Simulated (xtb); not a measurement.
xtb input (GFN-FF):

```bash
xtb mol.xyz --gfnff --opt tight --chrg 0 --uhf 0
```
mol.xyz:
```
8

C     -0.93142677    -0.09091136     0.00145351
O     -0.72481975    -1.27177619    -0.01909734
O      0.00102861     0.86771547     0.01461126
H     -1.92588670     0.37448781     0.01247871
C      1.36673924     0.41140192     0.00254944
H      1.97490570     1.31077974     0.01574845
H      1.56756136    -0.20280897     0.87923757
H      1.56187403    -0.17291625    -0.89559380
```

Output:

```
           -------------------------------------------------
          |                Calculation Setup                |
           -------------------------------------------------

          ==================== Thresholds ====================
          CN  :   150.00000
          rep :   500.00000
          disp:  2500.00000
          HB1 :   250.00000
          HB2 :   450.00000

          Pauling EN used:
          Z : 1  EN :  2.20
          Z : 6  EN :  2.55
          Z : 8  EN :  3.44
          electric field strengths (au): 0.000

           -------------------------------------------------
          |           Force Field Initialization            |
           -------------------------------------------------

          distances ...
          ----------------------------------------
          generating topology and atomic info file ...
          pair mat ...
          computing topology distances matrix with Floyd-Warshall algo ...
          making topology EEQ charges ...
          #fragments for EEQ constrain: 1
          ----------------------------------------
          generating topology and atomic info file ...
          pair mat ...
          computing topology distances matrix with Floyd-Warshall algo ...
          making topology EEQ charges ...
          #fragments for EEQ constrain: 1
          rings ...
          # BATM   22
          # H in HB   4
          doing iterative Hueckel for 1 subsystem(s) ...

  atom   neighbors  erfCN metchar sp-hybrid imet pi  qest     coordinates
    1  C       3    2.81   0.00         2    0    1   0.210   -1.760142   -0.171798    0.002747
    2  O       1    0.98   0.00         2    0    1  -0.339   -1.369711   -2.403309   -0.036089
    3  O       2    1.91   0.00         3    0    1  -0.296    0.001944    1.639745    0.027611
    4  H       1    0.97   0.01         0    0    0   0.100   -3.639398    0.707679    0.023581
    5  C       4    3.50   0.00         3    0    0   0.034    2.582763    0.777437    0.004818
    6  H       1    0.97   0.00         0    0    0   0.097    3.732031    2.477015    0.029760
    7  H       1    0.97   0.00         0    0    0   0.097    2.962262   -0.383253    1.661518
    8  H       1    0.97   0.00         0    0    0   0.097    2.951514   -0.326764   -1.692427

          #atoms :   8
          #bonds :   7
          #angl  :   10
          #tors  :   6
          #nmol  :   1
          #optfrag :   1
           -------------------------------------------------
          |                   G F N - F F                   |
          |          A general generic force-field          |
          |                  Version 1.0.3                  |
           -------------------------------------------------
[...]
 ANC generation                 ...        0 min,  0.000 sec (  7.297%)
 coordinate transformation      ...        0 min,  0.000 sec (  1.675%)
 single point calculation       ...        0 min,  0.001 sec ( 25.742%)
 optimization log               ...        0 min,  0.000 sec ( 16.590%)
 hessian update                 ...        0 min,  0.000 sec (  1.152%)
 rational function              ...        0 min,  0.001 sec ( 21.793%)

================
 final structure:
================
8
 xtb: 6.7.1
C           -0.86233119828723       -0.04561043709843        0.00199508607324
O           -0.63197927335606       -1.22561840411864       -0.01861742002272
O            0.03606477719266        0.95733751991011        0.01600845708097
H           -1.90149165479167        0.25408641796801        0.01037266291260
C            1.32032786321374        0.42496707403119        0.00292663803292
H            2.04276337738670        1.24495887847476        0.01442241216268
H            1.44617745300085       -0.20714104089122        0.88669469461665
H            1.44044437564101       -0.17700783827578       -0.90241473085634

 Bond Distances (Angstroems)
 ---------------------------
C1-O2=1.2025         C1-O3=1.3466         C1-H4=1.0815         O2-C1=1.2025         O3-C1=1.3466         O3-C5=1.3903
H4-C1=1.0815         C5-O3=1.3903         C5-H6=1.0929         C5-H7=1.0938         C5-H8=1.0938         H6-C5=1.0929
H7-C5=1.0938         H8-C5=1.0938
 C  H  Rav=1.0905 sigma=0.0052  Rmin=1.0815  Rmax=1.0938     4
 O  C  Rav=1.3131 sigma=0.0802  Rmin=1.2025  Rmax=1.3903     3

 selected bond angles (degree)
 --------------------
O3-C1-O2=127.11                H4-C1-O2=117.14                H4-C1-O3=115.76                C5-O3-C1=109.33
H6-C5-O3=108.86                H7-C5-O3=108.66                H7-C5-H6=110.43                H8-C5-O3=108.66
H8-C5-H6=110.43                H8-C5-H7=109.76

 selected dihedral angles (degree)
 ---------------------------------
C5-O3-C1-O2=  0.00            C5-O3-C1-H4=180.00            H6-C5-O3-C1=180.00            H7-C5-O3-C1=300.31
H8-C5-O3-C1= 59.69
           -------------------------------------------------
          |                Final Singlepoint                |
           -------------------------------------------------
         :::::::::::::::::::::::::::::::::::::::::::::::::::::
         ::                     SUMMARY                     ::
         :::::::::::::::::::::::::::::::::::::::::::::::::::::
         :: total energy              -1.236524184930 Eh    ::
         :: gradient norm              0.000201651095 Eh/a0 ::
         ::.................................................::
         :: bond energy               -1.196669415658 Eh    ::
         :: angle energy               0.001666605645 Eh    ::
         :: torsion energy             0.000000044475 Eh    ::
         :: repulsion energy           0.076610044340 Eh    ::
         :: electrostat energy        -0.112480553811 Eh    ::
         :: dispersion energy         -0.002285244769 Eh    ::
         :: HB energy                  0.000000000000 Eh    ::
         :: XB energy                  0.000000000000 Eh    ::
         :: bonded atm energy         -0.003365665151 Eh    ::
         :: external energy            0.000000000000 Eh    ::
         :: add. restraining           0.000000000000 Eh    ::
         :: total charge              -0.000000000000 e     ::
         :::::::::::::::::::::::::::::::::::::::::::::::::::::

           -------------------------------------------------
          |                Property Printout                |
           -------------------------------------------------

molecular dipole:
                 x           y           z       tot (Debye)
 q only:        0.771       0.581       0.007       2.453
           -------------------------------------------------
          |                Geometry Summary                 |
           -------------------------------------------------

      molecular mass/u    :       60.0520446
   center of mass at/Å    :       -0.0163435       0.0231094       0.0004416
  moments of inertia/u·Å² :        0.2516933E+02   0.6894256E+02   0.9088461E+02
rotational constants/cm⁻¹ :        0.6697689E+00   0.2445171E+00   0.1854839E+00

 * 7 selected distances

     #   Z          #   Z                                           value/Å
     1   6 C        2   8 O                                       1.2024583
     1   6 C        3   8 O                                       1.3465573
     1   6 C        4   1 H                                       1.0815466 (min)
     3   8 O        5   6 C                                       1.3902955 (max)
     5   6 C        6   1 H                                       1.0929007
     5   6 C        7   1 H                                       1.0938213
     5   6 C        8   1 H                                       1.0938213

 * 2 distinct bonds (by element types)

   Z      Z             #   av. dist./Å        max./Å        min./Å
   1 H    6 C           4     1.0905225     1.0938213     1.0815466
   6 C    8 O           3     1.3131037     1.3902955     1.2024583
Note: The following floating-point exceptions are signalling: IEEE_UNDERFLOW_FLAG IEEE_DENORMAL
normal termination of xtb

optimized geometry written to: xtbopt.xyz

           -------------------------------------------------
          | TOTAL ENERGY               -1.236524184930 Eh   |
          | GRADIENT NORM               0.000201651095 Eh/α |
           -------------------------------------------------
########################################################################
[WARNING] Runtime exception occurred
-1- gfnff_setup: Could not read topology file.
########################################################################

------------------------------------------------------------------------
------------------------------------------------------------------------
 total:
 SCF:
 ANC optimizer:
```
